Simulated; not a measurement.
Spin states of [hydrogen sulfide]+, started from a rough parent molecule geometry. Each multiplicity (2, 4) was relaxed separately, from its own PBE0/def2-TZVP geometry; that of the doublet:

```xyz
3

S     -0.0412     0.6244    -0.0088
H     -0.9653    -0.3774    -0.0019
H      1.0066    -0.2470     0.0106
```

Charge 1. Energies are electronic, without zero-point terms. Only these multiplicities were tried. The multiplicity alone is fixed; the spatial state is the one that the search reached.

Results with frozen-core CCSD(T)/def2-TZVP (unrestricted):

```json
[
 {"state": "doublet", "ΔE (kcal/mol)": "0.0", "<S²> of the reference": "0.77", "point group": "C2v", "bonding": "same bonds", "Hessian": "minimum"},
 {"state": "quartet", "ΔE (kcal/mol)": "62.7", "<S²> of the reference": "3.75", "point group": "C2v", "bonding": "complex of H2 + S (closest contact S···H 2.8 Å, total charge +1)", "Hessian": "minimum"}
]
```

- doublet: Bonds (Å): S1–H2 1.361, S1–H3 1.361; angles (°): H2–S1–H3 93.3.
- quartet: Bond lengths (Å): H2–H3 0.748; closest contact between the pieces: S1···H3 2.80.

quartet: Which piece holds the charge and spin is not read from the run.
